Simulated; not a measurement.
C$_{2}$H$_{2}$Cl, quartet, at the geometry of the source list (a state made from the parent by changing its charge; the spin is typed, not shown lowest); MP2/STO-3G.

The program was given this input:
Input:
```yaml
crystal:
  periodic: [false, false, false]
  atoms:
    - {symbol: C, position_ang: [-0.30653300, -0.14551000, 0.00000000]}
    - {symbol: C, position_ang: [0.99669000, 0.12698100, 0.00000000]}
    - {symbol: Cl, position_ang: [-0.93808800, -1.75650600, 0.00000000]}
    - {symbol: H, position_ang: [-1.07763100, 0.61543700, 0.00000000]}
    - {symbol: H, position_ang: [1.32556300, 1.15959900, 0.00000000]}
basis:
  gaussian:
    orbitals: STO-3G
magnetization: {spin_polarized: true, initial_magnetization: 3}
correlation: {method: mp2}
```

The log (banner, timings and long lists left out):

```
Functional definition: HF
258 factors; integrals over basis functions are off by at most 4.3e-5 eV
mean field evaluation 1: about -14428.7356 eV, gradient 1.2e1 eV
mean field evaluation 2: about -14428.8370 eV, gradient 1.2e1 eV
mean field evaluation 4: about -14430.4566 eV, gradient 1.8e0 eV
mean field evaluation 8: about -14430.5216 eV, gradient 1.1e-2 eV
mean field -14430.52157343 eV, -530.3118864647 hartree, gradient 2.7e-6 eV, S^2 3.770201; 0 other end points of the search recorded, 0 dependent functions left out
7 core orbitals not correlated
reference -14430.52157343 eV, -530.3118864647 hartree; 10, 7 occupied and 4, 7 virtual orbitals, 258 factors
second order -1.62272933 eV of doubles, -0.00000000 eV of singles
Total energy: -14432.14430276 eV, -530.3715206675 hartree
```
